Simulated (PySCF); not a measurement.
Intended: CH4S, triplet, at the geometry of the source list (a higher spin typed on purpose: for a closed-shell molecule this is an excited state), CASSCF(2,4)/6-31G (PySCF).

PySCF was given this input:
```python
from pyscf import gto, scf, mcscf
import numpy

mol = gto.M(
    atom='''
C    -0.504200   -0.012300    0.008300
S     1.128500    0.789100   -0.087100
H    -0.605500   -0.527600    0.959000
H    -1.239600    0.782800   -0.061800
H    -0.623300   -0.701600   -0.821700
H     1.844000   -0.330500    0.003300
''',
    basis='6-31g',
    charge=0,
    spin=2,
    verbose=4,
)

mf = scf.ROHF(mol)
mf.kernel()
mc = mcscf.CASSCF(mf, 2, 4)
mc.fix_spin_(ss=2.0)
mc.kernel()
occ = numpy.linalg.eigvalsh(mc.fcisolver.make_rdm1(mc.ci, mc.ncas, mc.nelecas))[::-1]
ss = mc.fcisolver.spin_square(mc.ci, mc.ncas, mc.nelecas)[0]
print('natural occupations', occ.round(4), ' <S^2>', round(ss, 4))
```

What the program printed (banner, timings and long lists left out):

```
  HOMO = 0.0233521077991066  LUMO = 0.173882097243006  gap/eV = 4.09613
cycle= 2 E= -437.421405032913  delta_E= -0.0332  |g|= 0.0773  |ddm|= 1.14
  HOMO = 0.0479228279977923  LUMO = 0.196766809301783  gap/eV = 4.05025
cycle= 3 E= -437.424872467925  delta_E= -0.00347  |g|= 0.0284  |ddm|= 0.438
  HOMO = 0.0459580660606684  LUMO = 0.200390493585466  gap/eV = 4.20232
cycle= 4 E= -437.425481817171  delta_E= -0.000609  |g|= 0.00691  |ddm|= 0.216
  HOMO = 0.0459446487952189  LUMO = 0.200589611106366  gap/eV = 4.20810
cycle= 5 E= -437.425624474577  delta_E= -0.000143  |g|= 0.00465  |ddm|= 0.168
  HOMO = 0.0460835980253314  LUMO = 0.20138648784296  gap/eV = 4.22601
cycle= 6 E= -437.425719341223  delta_E= -9.49e-05  |g|= 0.004  |ddm|= 0.124
  HOMO = 0.0457452402111349  LUMO = 0.201800727396896  gap/eV = 4.24649
cycle= 7 E= -437.425804569157  delta_E= -8.52e-05  |g|= 0.00384  |ddm|= 0.119
  HOMO = 0.0448025385938682  LUMO = 0.204228213186744  gap/eV = 4.33819
cycle= 8 E= -437.4260858969  delta_E= -0.000281  |g|= 0.00294  |ddm|= 0.453
  HOMO = 0.0450545188625604  LUMO = 0.205044378789704  gap/eV = 4.35355
cycle= 9 E= -437.426252634308  delta_E= -0.000167  |g|= 0.00229  |ddm|= 0.345
  HOMO = 0.0464117810339086  LUMO = 0.205916574572313  gap/eV = 4.34035
cycle= 10 E= -437.426457212406  delta_E= -0.000205  |g|= 0.00161  |ddm|= 0.622
  HOMO = 0.0491764761255113  LUMO = 0.204549961501862  gap/eV = 4.22793
cycle= 11 E= -437.426514592151  delta_E= -5.74e-05  |g|= 0.00108  |ddm|= 0.286
  HOMO = 0.0474951601624947  LUMO = 0.20813439527466  gap/eV = 4.37122
cycle= 12 E= -437.426543716248  delta_E= -2.91e-05  |g|= 0.00445  |ddm|= 0.539
  HOMO = 0.0501486996559419  LUMO = 0.20540083060207  gap/eV = 4.22463
cycle= 13 E= -437.426555730241  delta_E= -1.2e-05  |g|= 0.00181  |ddm|= 0.0686
  HOMO = 0.0515510441067308  LUMO = 0.204402109726925  gap/eV = 4.15929
cycle= 14 E= -437.42655801932  delta_E= -2.29e-06  |g|= 0.000931  |ddm|= 0.0788
  HOMO = 0.0520556869429623  LUMO = 0.203941870029029  gap/eV = 4.13303
cycle= 15 E= -437.426558426566  delta_E= -4.07e-07  |g|= 0.000624  |ddm|= 0.0081
  HOMO = 0.0531709232639483  LUMO = 0.202767516839023  gap/eV = 4.07073
cycle= 16 E= -437.42655866619  delta_E= -2.4e-07  |g|= 0.000389  |ddm|= 0.0317
  HOMO = 0.0527072747099584  LUMO = 0.203238846874427  gap/eV = 4.09617
cycle= 17 E= -437.426558825424  delta_E= -1.59e-07  |g|= 9.73e-06  |ddm|= 0.00848
  HOMO = 0.0527058873003008  LUMO = 0.203248942647235  gap/eV = 4.09649
cycle= 18 E= -437.426558826464  delta_E= -1.04e-09  |g|= 4.04e-06  |ddm|= 0.00213
  HOMO = 0.0527136609469516  LUMO = 0.203242098311156  gap/eV = 4.09609
cycle= 19 E= -437.426558826497  delta_E= -3.33e-11  |g|= 4.78e-07  |ddm|= 0.000241
  HOMO = 0.0527131576610529  LUMO = 0.203242678004666  gap/eV = 4.09612
Extra cycle  E= -437.426558826498  delta_E= -7.96e-13  |g|= 2.3e-07  |ddm|= 6.01e-06
converged SCF energy = -437.426558826498
Traceback (most recent call last):
  File "input.py", line 23, in <module>
    mc.kernel()
  File "site-packages/pyscf/mcscf/mc1step.py", line 870, in kernel
  File "site-packages/pyscf/mcscf/casci.py", line 880, in check_sanity
AssertionError
```

Q: Diagnose this run.

A: The numbers of orbitals and electrons are swapped; PySCF takes orbitals first. The run stops with an error: `AssertionError`. Mend: CASSCF(mf, 4, 2).
```diff
 mf.kernel()
-mc = mcscf.CASSCF(mf, 2, 4)
+mc = mcscf.CASSCF(mf, 4, 2)
 mc.fix_spin_(ss=2.0)
```
The mended run converges to -437.42656 Eh, which is the ROHF energy again: it stops after one macro step at the ROHF solution, with natural occupations 1, 1, 0, 0, so the two empty active orbitals it starts from add no correlation.
